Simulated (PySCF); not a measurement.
Isomers of C5H8S, one GFN2-xTB conformer each. Single-point energies are computed at CAM-B3LYP/def2-SVPD (PySCF, gas phase, no added dispersion term), electronic only.

Question: Rank them by CAM-B3LYP/def2-SVPD energy, lowest first (kJ/mol).
A. `[CH3:1][CH2:2][CH2:3][CH:4]=[C:5]=[S:6]` with C1–C2–C3–C4 -65°, C2–C3–C4–C5 113°
B. `[CH2:1]=[C:2]1[CH2:3][CH:4]([SH:5])[CH2:6]1` with C3–C4–S5–H -52°
C. `[C@@H]1(C(=S)CC1)C`

Answer: C (0.0), A (18.8), B (33.4).

As drawn, the lowest has a C=S bond, which the highest lacks; the highest has an S–H bond and a C=C bond outside aromatic rings, which the lowest lacks. GFN2-xTB itself gives, in the same order: 0.0, 53.4, 33.6. Both levels put the same isomer lowest; measured from each level's own lowest isomer, the values differ by up to 34.6 kJ/mol (CCCC=C=S: 53.4 against 18.8).

Question: Which frontier levels, dipoles and rotational constants go with these structures?

Answer: 
```csv
SMILES,"HOMO (eV, CAM-B3LYP/def2-SVPD)",LUMO (eV),dipole (D),"A, B, C (MHz)"
C[C@@H]1CCC1=S,-7.64,-0.91,2.97,"4449, 2411, 1689"
CCCC=C=S,-7.51,-0.92,1.91,"6462, 1291, 1146"
C=C1CC(S)C1,-8.17,0.93,1.37,"8327, 1606, 1493"
```

Run times: 3 timed runs behind this (TDDFT CAM-B3LYP/def2-SVPD; inputs of 14 atoms) took 27 to 92 s of wall time each, on one thread of Arm Neoverse N1 or Intel Xeon at 2.5 GHz (where recorded). Some hosts were shared, so the times are rough.
